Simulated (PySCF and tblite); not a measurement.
Results of a calculation; reference values are marked as such.
C4H10O, numbered as in [CH3:1][CH2:2][CH2:3][CH2:4][OH:5].

Search: ETKDG and KDG, MMFF94s, GFN2-xTB, 150 starts; geometries at PBE0-D3(BJ)/def2-SVP. Weights use PBE0-D3(BJ)/def2-TZVP (IEF-PCM, chloroform) energies plus GFN2-xTB zero-point and thermal terms (modes under about 100 cm⁻¹ blended into free rotors). Symmetry numbers and mirror images are counted. Conformers within 3 kcal/mol (GFN2-xTB free energy) were kept, 8 at most. GIAO shieldings: wB97X-D/pcSseg-1 (IEF-PCM, chloroform). Shifts are against TMS (¹H), TMS (¹³C) at the same level. Codes: tblite and PySCF.

**Question.** What shifts does this protocol give at 298.15 K under fast conformational exchange?

**Answer.** ¹H: 3.57 (H4, 2H), 1.27 (H3, 2H), 1.20 (H2, 2H), 0.98 (H1, 3H) ppm. ¹³C: 64.9 (C4), 38.3 (C3), 21.0 (C2), 15.9 (C1) ppm.

**Question.** How do the conformers differ?

**Answer.** Torsions listed: C1–C2–C3–C4, C2–C3–C4–O5, C3–C4–O5–H5. Of a mirror pair one member is shown.
| conformer | shape | weight % |
| --- | --- | --- |
| 1 | 180°, -178°, -60° | 26.6 |
| 2 | -179°, -62°, 66° | 22.8 |
| 3 | -176°, 58°, 61° | 19.5 |
| 4 | 64°, 55°, 59° | 8.7 |
| 5 | -65°, 180°, 59° | 7.8 |

Not shown: 3 more, 14.6 % in all.

```csv
signal,1,2,3,4,5,average
H1,1.02,1.04,0.98,0.94,0.91,0.98
H2,1.00,1.11,1.34,1.39,1.25,1.20
H3,1.28,1.22,1.17,1.29,1.38,1.27
H4,3.50,3.60,3.61,3.64,3.55,3.57
C1,16.8,16.7,16.6,13.1,15.0,15.9
C2,21.1,21.6,22.0,18.5,21.0,21.0
C3,40.3,37.9,39.2,36.0,37.7,38.3
C4,66.7,65.4,65.5,60.6,65.2,64.9
```

**Question.** Which signal moves most, for its nucleus, between 180 and 400 K through the change of populations alone?

**Answer.** H2: 1.17 ppm at 180 K, 1.18 ppm at 230 K, 1.20 ppm at 298.15 K, 1.20 ppm at 330 K, 1.21 ppm at 400 K.

H on N, O and S are left out: they exchange, and hydrogen bonds move them by several ppm. Shifts are unscaled: against experiment ¹³C can be off by 15 ppm or more and ¹H by 0.8 ppm. For its torsions the set is small; conformers may be missing.

The run behind this (15 atoms in its input) took 4.1 min on one thread of Arm Neoverse V2. The host was shared, so the time is rough.
